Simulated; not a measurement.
Lattice parameter a (Å) of solids drawn from the class of elemental solids other than molecular ones, at two levels: LDA (PAW), and PBEsol (PAW).

```csv
solid,LDA,PBEsol
bcc Ir (model structure),3.061,3.078
bcc Au (model structure),3.215,3.244
fcc Ca,5.337,5.455
"P (Pm-3m, No. 221; start mp-53; another form than the element's usual one)",2.412,…
bcc Hf (high-temperature phase),3.446,3.494
fcc Pd,3.840,3.876
bcc Al (model structure),3.188,…
"Sn (Im-3m, No. 229; start mp-7162; another form than the element's usual one)",3.707,3.740
fcc K (model structure),6.369,6.578
fcc Li (model structure),4.233,4.326
```

### Question
Some entries are withheld; supply them.

### Answer

- P (Pm-3m, No. 221; start mp-53; another form than the element's usual one), PBEsol: 2.422
- bcc Al (model structure), PBEsol: 3.213

On these solids PBEsol differs from LDA by +0.92 % in the median; it is larger in 10 of 10.

Caveats: symmetry holds this phase in the static calculation, where it need not be a minimum (Hf); the relaxation could not lower the start's symmetry, so the cell can be a saddle point above a distorted one (P, Hf, Sn). The program's density-functional and Hartree–Fock values are scalar-relativistic unless marked +SOC, with PAW data made under PBE.

A model structure was made by putting elements into a prototype or built by hand; it is no filed structure, need not be a known phase, and can be a saddle point held by its symmetry.

A start named mp-… is a Materials Project structure, which can be a computed phase never made.
